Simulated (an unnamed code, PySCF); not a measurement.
Species: C₂H₂F₃, charge 0, multiplicity 2. It need not be the lowest isomer of its formula. SMILES: F[C](F)CF
Geometry from a B3LYP-D3(BJ)/def2-TZVP (unnamed code) optimisation:
```
C
F 1 1.3819
H 1 1.0904 2 109.51
H 1 1.0974 3 109.86 2 -118.50
C 1 1.4963 3 109.09 4 -121.29
F 5 1.3303 1 115.84 3 174.48
F 5 1.3350 6 110.51 1 131.44
```
Charge 0, spin multiplicity 2.


Property: enthalpy of formation at 298 K (from the atomisation energy, B3LYP-D3(BJ)/def2-TZVP harmonic zero-point and thermal terms from PySCF, and the atoms' enthalpies of formation in the G2/97 table; no spin-orbit terms, and no core term in the frozen-core levels), in kJ/mol. Correlated levels leave the core frozen unless marked. UHF or UKS for open shells. Spin-orbit coupling is left out. Non-relativistic. The coupled-cluster limit lacks core correlation, which all-electron functionals hold. Basis-set limits of correlation are two-point, X^-3; Hartree-Fock from the larger set (for Q and 5 zeta extrapolated as (X+1)exp(-9√X)).

```
level                                program  enthalpy of formation at 298 K (kJ/mol)
----------------------------  --------------  ---------------------------------------
PBE0-D4/def2-TZVP            unnamed + dftd4                                   -494.7
r2SCANh/def2-TZVPD                   unnamed                                   -463.5
LC-wPBE-D3(BJ)/def2-TZVPD    unnamed + dftd3                                   -510.3
B2PLYP-D4/def2-TZVPD         unnamed + dftd4                                   -443.2
MP2/CBS(cc-pVQZ,cc-pV5Z)             unnamed                                   -560.0
CCSD(T)/cc-pVDZ                      unnamed                                   -214.1
CCSD(T)/CBS(cc-pVQZ,cc-pV5Z)         unnamed                                   -456.7
```
